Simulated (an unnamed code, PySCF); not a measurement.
Species: sum formula H$_{5}$SiN$_{2}$O$_{2}$, net charge 0, doublet state. It need not be the lowest isomer of its formula. SMILES: [NH][Si](N)(O)O
Coordinates optimised at B3LYP-D3(BJ)/def2-TZVP (unnamed code):
```xyz
10

N     -0.8426     0.3861     1.4885
Si    -0.0151    -0.0103     0.0120
N      1.6054    -0.1575     0.4894
O     -0.3990    -1.3878    -0.7948
O     -0.3993     1.1896    -1.0538
H     -1.6816    -0.1501     1.7093
H      2.2540    -0.7818     0.0418
H      1.9556     0.2468     1.3403
H     -0.9683    -1.2813    -1.5615
H     -0.3014     2.0970    -0.7544
```
Charge 0, spin multiplicity 2.


Wanted: enthalpy of formation at 298 K (from the atomisation energy, B3LYP-D3(BJ)/def2-TZVP harmonic zero-point and thermal terms from PySCF, and the atoms' enthalpies of formation in the G2/97 table, which holds older values for B and Si; no spin-orbit terms, and no core term in the frozen-core levels), in kcal/mol. Correlated levels leave the core frozen unless marked. Open shells are spin-unrestricted. Spin-orbit coupling is left out. Non-relativistic. The coupled-cluster limit lacks core correlation, which all-electron functionals hold. Basis-set limits of correlation are two-point, X^-3; Hartree-Fock from the larger set.

| level | program | enthalpy of formation at 298 K (kcal/mol) |
|---|---|---|
| BLYP-D4/def2-TZVPD | unnamed code + dftd4 | -149.9 |
| r2SCAN-D4/def2-TZVPD | unnamed code + dftd4 | -141.1 |

**Question.** What does CCSD(T)/CBS(cc-pV(T+d)Z,cc-pV(Q+d)Z) (unnamed code) give?

**Answer.** -146.2 kcal/mol
